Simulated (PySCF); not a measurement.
All of these have the formula C5H8. The calculation used TDDFT wB97X-D/def2-SVPD, vertical, gas phase, core orbitals frozen in the response in PySCF. Geometries: PBE0-D3(BJ)/def2-SVP; one conformer of each isolated species. Triplets are in the Tamm–Dancoff approximation.

A. `CC=C1CC1`
B. `C=C/C=C\C`
C. `C1C[C@H]2C[C@@H]12`

Lowest singlet levels (six at most, fewer where fewer were computed) with oscillator strengths:

1. 5.73 eV (f 0.741); 6.75 eV (f 0.000); 7.07 eV (f 0.021); 7.21 eV (f 0.000); 7.39 eV (f 0.023); 7.43 eV (f 0.031); T1 3.19 eV
2. 6.94 eV (f 0.000); 7.10 eV (f 0.020); 7.10 eV (f 0.540); 7.58 eV (f 0.002); 7.69 eV (f 0.005); 7.99 eV (f 0.001)
3. 7.59 eV (f 0.003); 7.96 eV (f 0.006); 8.25 eV (f 0.081); 8.28 eV (f 0.000); 8.37 eV (f 0.013); 8.67 eV (f 0.009); T1 7.50 eV

Question: Which spectrum belongs to which structure?

Answer: 1 = B, 2 = A, 3 = C.
- A: S1 at 6.94 eV, HOMO-1→LUMO (97%); Löwdin shares by element: HOMO carbon 82% or more (atoms not listed hold the other 18%); LUMO carbon 67% or more (atoms not listed hold the other 33%); HOMO -8.79 and LUMO 2.15 eV; point group Cs, 1 of its 6 listed states under f = 0.0005.
- B: S1 at 5.73 eV, HOMO→LUMO (98%); Löwdin shares by element: HOMO carbon 84% or more (atoms not listed hold the other 16%); LUMO carbon 81% or more (atoms not listed hold the other 19%); HOMO -8.24 and LUMO 1.00 eV; point group Cs, 2 of its 6 listed states under f = 0.0005.
- C: S1 at 7.59 eV, HOMO→LUMO (88%), HOMO→LUMO+2 (9%); Löwdin shares by element: HOMO carbon 76% or more (atoms not listed hold the other 24%); LUMO carbon 42% or more (atoms not listed hold the other 58%); HOMO -9.24 and LUMO 2.62 eV; point group Cs, 1 of its 6 listed states under f = 0.0005.

Cost: 3 timed runs behind this (TDDFT wB97X-D/def2-SVPD; inputs of 13 atoms) took 23 to 37 s of wall time each, on one thread (processor not recorded).
